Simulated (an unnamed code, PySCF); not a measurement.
Molecule: diaminoborinic acid, sum formula H$_{5}$BN$_{2}$O, net charge 0, singlet state. 
Coordinates optimised at B3LYP-D3(BJ)/def2-TZVP (unnamed code):
```xyz
9

N      1.2674    -0.5594     0.3003
B      0.0087     0.0178    -0.0050
N     -1.2056    -0.7175     0.1240
O      0.0251     1.3366    -0.4359
H      2.1166    -0.0324     0.2058
H      1.3968    -1.5005     0.6208
H     -2.1110    -0.3378    -0.0839
H     -1.2384    -1.6718     0.4339
H     -0.8407     1.6984    -0.6344
```


Wanted: enthalpy of formation at 298 K (from the atomisation energy, B3LYP-D3(BJ)/def2-TZVP harmonic zero-point and thermal terms from PySCF, and the atoms' enthalpies of formation in the G2/97 table, which holds older values for B and Si; no spin-orbit terms, and no core term in the frozen-core levels), in eV. Cores are frozen in the correlated levels unless marked. UHF or UKS for open shells. No spin-orbit coupling. No relativistic terms. The coupled-cluster limit lacks core correlation, which all-electron functionals hold. Basis-set limits of correlation are two-point, X^-3; Hartree-Fock from the larger set.

```csv
level,program,enthalpy of formation at 298 K (eV)
HF/6-31G,unnamed code,7.84
r2SCAN-D4/def2-TZVPD,unnamed code + dftd4,-5.45
B3LYP-D3(BJ)/def2-TZVPD,unnamed code + dftd3,-5.77
BHLYP/def2-TZVPD,unnamed code,-4.26
```

### Question
What does CCSD(T)/CBS(aug-cc-pVTZ,aug-cc-pVQZ) (unnamed code) give?

### Answer
-5.53 eV
